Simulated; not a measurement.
Job for the program: R-wB97X-V/def2-TZVPP on SiH2 (SMILES [SiH2]).

Input:
```yaml
crystal:
  periodic: [false, false, false]
  atoms:
    - {symbol: Si, position_ang: [-0.00043887, 0.13285344, 0.00000000]}
    - {symbol: H, position_ang: [-1.08803321, -0.93357848, 0.00000000]}
    - {symbol: H, position_ang: [1.09417741, -0.92636972, 0.00000000]}
basis:
  gaussian:
    orbitals: def2-TZVPP
hamiltonian:
  xc: {name: wB97X-V}
accuracy: high
relax: {f_tol: 0.0005, max_steps: 60}
scf: {lower_state_search: off}
output: {forces: true}
```

It printed:

```
WARN dft: RAYON_NUM_THREADS=1 ignored (pool sized by the plan → 1); use --threads N
Functional definition: wB97X-V
these checks for a lower state are left out or cut short: stability, starts, cluster_reference, orbital_swaps, neighbouring_geometries, increment
integrals: 0.06 GiB planned
1136 factors; integrals over basis functions are off by at most 2.1e-9 eV
integrals: 0.11 GiB planned
240 factors; integrals over basis functions are off by at most 7.9e-10 eV
mean field: 0.28 GiB planned
mean field evaluation 1: about -7906.4700 eV, gradient 6.9e0 eV
mean field evaluation 2: about -7906.6615 eV, gradient 1.6e0 eV
mean field evaluation 4: about -7906.6746 eV, gradient 6.6e-1 eV
mean field evaluation 8: about -7906.6795 eV, gradient 7.5e-3 eV
mean field evaluation 16: about -7906.6795 eV, gradient 8.7e-7 eV
mean field -7906.67948309 eV, -290.5651116639 hartree, gradient 2.4e-8 eV, S^2 0.000000; 0 other end points of the search recorded, 0 dependent functions left out
the calculation of the forces begins
reference -7906.67948297 eV, -290.5651116592 hartree; 8, 8 occupied and 62, 62 virtual orbitals, 1136 factors
relax step   1: F+E_penalty+E_count = -7906.67948309 eV  Δ(F+E_penalty+E_count) = +0.000e0 eV  max|allowed force component| = 9.764e-2 eV/Å  Δτ_max = 0.0000 Å  (16 SCF iters, accepted)
these checks for a lower state are left out or cut short: stability, starts, cluster_reference, orbital_swaps, neighbouring_geometries, increment
integrals: 0.06 GiB planned
1136 factors; integrals over basis functions are off by at most 2.1e-9 eV
integrals: 0.11 GiB planned
240 factors; integrals over basis functions are off by at most 7.9e-10 eV
mean field: 0.28 GiB planned
mean field -7906.67968065 eV, -290.5651189241 hartree, gradient 9.8e-9 eV, S^2 0.000000; 0 other end points of the search recorded, 0 dependent functions left out
the calculation of the forces begins
reference -7906.67968053 eV, -290.5651189194 hartree; 8, 8 occupied and 62, 62 virtual orbitals, 1136 factors
relax step   2: F+E_penalty+E_count = -7906.67968065 eV  Δ(F+E_penalty+E_count) = -1.976e-4 eV  max|allowed force component| = 2.229e-2 eV/Å  Δτ_max = 0.0050 Å  (20 SCF iters, accepted)
these checks for a lower state are left out or cut short: stability, starts, cluster_reference, orbital_swaps, neighbouring_geometries, increment
integrals: 0.06 GiB planned
1136 factors; integrals over basis functions are off by at most 2.1e-9 eV
integrals: 0.11 GiB planned
240 factors; integrals over basis functions are off by at most 7.9e-10 eV
mean field: 0.28 GiB planned
mean field evaluation 32: about -7906.6797 eV, gradient 2.1e-1 eV
mean field -7906.67974792 eV, -290.5651213962 hartree, gradient 5.6e-9 eV, S^2 0.000000; 0 other end points of the search recorded, 0 dependent functions left out
the calculation of the forces begins
reference -7906.67974780 eV, -290.5651213915 hartree; 8, 8 occupied and 62, 62 virtual orbitals, 1136 factors
relax step   3: F+E_penalty+E_count = -7906.67974792 eV  Δ(F+E_penalty+E_count) = -6.727e-5 eV  max|allowed force component| = 1.053e-3 eV/Å  Δτ_max = 0.0033 Å  (19 SCF iters, accepted)
these checks for a lower state are left out or cut short: stability, starts, cluster_reference, orbital_swaps, neighbouring_geometries, increment
integrals: 0.06 GiB planned
1136 factors; integrals over basis functions are off by at most 2.1e-9 eV
integrals: 0.11 GiB planned
240 factors; integrals over basis functions are off by at most 7.9e-10 eV
mean field: 0.28 GiB planned
mean field -7906.67974800 eV, -290.5651213989 hartree, gradient 1.5e-8 eV, S^2 0.000000; 0 other end points of the search recorded, 0 dependent functions left out
the calculation of the forces begins
reference -7906.67974787 eV, -290.5651213943 hartree; 8, 8 occupied and 62, 62 virtual orbitals, 1136 factors
relax step   4: F+E_penalty+E_count = -7906.67974800 eV  Δ(F+E_penalty+E_count) = -7.561e-8 eV  max|allowed force component| = 9.239e-7 eV/Å  Δτ_max = 0.0001 Å  (15 SCF iters, accepted)
Total energy: -7906.67974787 eV, -290.5651213943 hartree
Atom 0 at    -0.000426     0.129039    -0.000000 Å, force     0.000000    -0.000001    -0.000000 eV/Å
Atom 1 at    -1.088567    -0.931673     0.000000 Å, force     0.000001     0.000000     0.000000 eV/Å
Atom 2 at     1.094699    -0.924461     0.000000 Å, force    -0.000001     0.000000     0.000000 eV/Å
Dipole moment:     0.000150    -0.045448    -0.000000 e Å
Checks for a lower state left out: stability, starts, cluster_reference, orbital_swaps, neighbouring_geometries, increment
```

The run converged.

Cost: very roughly 12 core-seconds.
